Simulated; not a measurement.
Molecule: Si$_{2}$H$_{4}$F, charge 0, multiplicity 2. SMILES: F[SiH2][SiH2]
Geometry: optimised at B3LYP-D3(BJ)/def2-TZVP.

Wanted: enthalpy of formation at 298 K, in kcal/mol. Conventions: non-relativistic; valence correlation only; spin-orbit terms left out; open shells spin-unrestricted; 6-311+G** with 5d, 6d on Na to Ar; no dispersion term unless named. Basis-set limits of correlation are two-point, X^-3; Hartree-Fock from the larger set. First-principles rows: single points at B3LYP-D3(BJ) geometries, with unscaled harmonic terms from B3LYP/6-31G* at its own minima, enthalpies of formation by atomisation with measured atoms.

```csv
species,coefficient,"E at B3LYP/6-311+G**, Eh","E at wB97M-V/def2-TZVPD, Eh","H(298 K) - E, kcal/mol"
F[SiH2][SiH2],+1,-681.32227,-681.21678,26.23
F atom,-1,-99.76058,-99.74647,-
H atom,-4,-0.50216,-0.49411,-
Si atom,-2,-289.39468,-289.35271,-
```

The atoms take no thermal term, since their enthalpies of formation at 0 K are used: the result is the sum of coefficient times E, plus the molecule's thermal term, plus number times (enthalpy of formation minus H(298) - H(0)) over the atoms. Measured values of the atoms (G2/97 table in ASE), kcal/mol:

```json
[
 {"atom": "F", "number": "1", "enthalpy of formation of the gas at 0 K": "18.47", "H(298) - H(0) of the element's standard state": "1.05"},
 {"atom": "H", "number": "4", "enthalpy of formation of the gas at 0 K": "51.63", "H(298) - H(0) of the element's standard state": "1.01"},
 {"atom": "Si", "number": "2", "enthalpy of formation of the gas at 0 K": "106.60", "H(298) - H(0) of the element's standard state": "0.76"}
]
```

Coupled cluster is a level with limits of its own, used here on species with T1 under 0.025 (0.045 for open shells) and stable references: CCSD(T)/CBS(aug-cc-pV(T+d)Z,aug-cc-pV(Q+d)Z). Value to compare with, CCSD(T)/CBS(aug-cc-pV(T+d)Z,aug-cc-pV(Q+d)Z): -42.0 kcal/mol. 1 Eh = 627.5095 kcal/mol.

Problem. Work the quantity out at each level, and compare with CCSD(T)/CBS(aug-cc-pV(T+d)Z,aug-cc-pV(Q+d)Z).

Solution. 
- B3LYP/6-311+G**: the sum of coefficient times E is -0.76369 Eh, or -479.22 kcal/mol; the thermal terms add 26.23; the atoms' measured terms add 431.58. Result: -21.4 kcal/mol. Its difference against CCSD(T)/CBS(aug-cc-pV(T+d)Z,aug-cc-pV(Q+d)Z) is 20.6 kcal/mol.
- wB97M-V/def2-TZVPD: the sum of coefficient times E is -0.78845 Eh, or -494.76 kcal/mol; the thermal terms add 26.23; the atoms' measured terms add 431.58. Result: -36.9 kcal/mol. Its difference against CCSD(T)/CBS(aug-cc-pV(T+d)Z,aug-cc-pV(Q+d)Z) is 5.1 kcal/mol.
